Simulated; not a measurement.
in.yaml

```yaml
crystal:
  periodic: [false, false, false]
  atoms:
    - {symbol: Mo, position_ang: [-0.015433, -0.009008, 1.474073]}
    - {symbol: N, position_ang: [-0.016266, -0.025151, -0.208380]}
    - {symbol: H, position_ang: [0.031698, 0.034159, -1.265693]}
basis:
  gaussian: {orbitals: def2-SVP}
magnetization: {spin_polarized: true, initial_magnetization: 2}
hamiltonian: {xc: {name: PBE0}}
output: {orbitals: {seedname: orbitals}}
```

```sh
$ dft run in.yaml --threads 1 --pin off --events-out ev --progress --plain --max-ram 2393MiB
```

(1) Roughly how long does this take on 1 thread of Arm Neoverse V2, shared host, and how much host memory?

```
524 factors; integrals over basis functions are off by at most 1.2e-3 eV
mean field evaluation 1: about -3348.7900 eV, gradient 3.8e1 eV
mean field evaluation 2: about -3313.9958 eV, gradient 9.5e1 eV
mean field evaluation 4: about -3354.6544 eV, gradient 7.1e0 eV
mean field evaluation 8: about -3355.0263 eV, gradient 7.0e-1 eV
mean field evaluation 16: about -3355.5167 eV, gradient 2.9e-1 eV
mean field evaluation 32: about -3355.5018 eV, gradient 3.0e-1 eV
mean field -3355.52477732 eV, -123.3132611101 hartree, gradient 1.1e-5 eV, S^2 2.177357; 6 other end points of the search recorded, 0 dependent functions left out
reference -3355.52480433 eV, -123.3132621028 hartree; 12, 10 occupied and 38, 40 virtual orbitals, 524 factors
Total energy: -3355.52480433 eV, -123.3132621028 hartree
```

Answers

(1) 5 s wall and 0.15 GiB.
